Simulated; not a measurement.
**Which method gave which barrier?**

Saddle point of C2H4O2, closed shell (C₂H₄O₂ (CC(=O)O) → C₂H₄O₂ (CC(=O)O); bonds formed: H1–O5; bonds broken: H1–O2), PBE0-D4/def2-TZVP structure:

H1  (-0.482, -0.675, -1.824)
O2  (0.365, 0.264, -1.550)
C3  (-0.109, -0.184, -0.462)
C4  (0.240, 0.320, 0.885)
O5  (-0.943, -1.110, -0.698)
H6  (1.264, 0.688, 0.898)
H7  (-0.426, 1.154, 1.118)
H8  (0.092, -0.457, 1.632)
(Å)

Computed with an electronic-structure code (basis: def2-TZVPP, with def2-QZVPP for the basis limit); correlated methods freeze the cores. Extrapolation: Hartree–Fock as exp(−7.88 √X), correlation as X^−2.97. Four methods, as single points on the PBE0-D4 structures, gave these electronic barriers from the start structure: 1.266, 1.446, 1.724, 2.069 eV.

Q: The methods were, in alphabetical order, BHLYP-D4, HF, PBE-D4, PBE0-D4. Which gave which? (Judge from chemistry; the calculation decides.)

A: The calculation gives: PBE-D4 1.266; PBE0-D4 1.446; BHLYP-D4 1.724; HF 2.069 eV. For comparison, CCSD(T) at an estimated basis limit (MP2 extrapolated from triple and quadruple zeta, plus CCSD(T) − MP2 in triple zeta) gives 1.516 eV.

T1 diagnostic: at most 0.018.

For scale, one of the runs: CCSD(T)/def2-TZVPP, 180 basis functions (an equivalent command: `dft run in.yaml --threads 2`). Time: 48 s of wall clock on 2 CPU threads; the host was shared. Peak host memory: 1.9 GiB.
